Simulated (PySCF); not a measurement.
**Two-dimensional NMR puzzle**

Compound of formula C4H8O. Correlations simulated from computed shifts and couplings:

HSQC (one-bond C–H):
```csv
δH,δC,"¹J(C,H) (Hz)"
6.62,155.7,188
4.63,100.2,158
3.40,55.5,148
1.69,16.4,133
```

COSY cross peaks (|J| ≥ 2 Hz):
```csv
δH,δH,abs. J (Hz),bonds
6.62,4.63,13.6,3
4.63,1.69,7.7,3
```

HMBC (two and three bonds, |J| ≥ 2.5 Hz):
```csv
δH,δC [abs. J in Hz]
6.62,"100.2 [9.1], 55.5 [8.9], 16.4 [5.4]"
4.63,16.4 [3.8]
3.40,155.7 [4.6]
1.69,"155.7 [7.9], 100.2 [6.3]"
```

[PySCF: couplings computed with B3LYP/pcJ-1 (without the spin–dipole term); σ from GIAO-B97-2/pcSseg-2; coordinates at the PBE0-D3(BJ)/def2-SVP level; equivalent nuclei averaged; single conformer; isolated molecule; relativity neglected]

Shifts are taken against calculated references (same method and geometry level): TMS for ¹H (σref 31.36) and ¹³C (σref 183.46).

Exchangeable hydrogens are left out of these lists, and C,H couplings along chains are those of one rotamer, so weak HMBC peaks may be missing or extra.

Q: Work out the connectivity.

A: SMILES CO/C=C/C.

Atoms are numbered as in `[CH3:1]/[CH:2]=[CH:3]/[O:4][CH3:5]`; H(Xn) means a hydrogen on atom n.

δC 155.7 is C3, an alkene carbon bearing oxygen (δH 6.62). δC 100.2 is C2, a β carbon of an enol-ether or enamine type C=C (δH 4.63). δC 55.5 is C5, a methyl carbon bonded to O (δH 3.40). δC 16.4 is C1, an allylic methyl carbon (δH 1.69). COSY links 6.62–4.63, 4.63–1.69.

Unscaled 3J(H,H) at this level run about 10 % above measured values. Shifts are as computed. Against solution values, carbons near 30 ppm lie about +4 ppm off and those near 130 ppm about +7 ppm. Of 1211 compounds with measured shifts, 218 miss one by over three times the rms of a fit or turn the order of signals round; such compounds aren't used in these exercises.

Wall times with 13 atoms in the input: B3LYP/pcJ-1 indirect spin-spin coupling, 19 s; B97-2/pcSseg-2 NMR shielding, 30 s. They ran on one thread (processor not recorded). The times give a sense of scale, and aren't a controlled comparison.
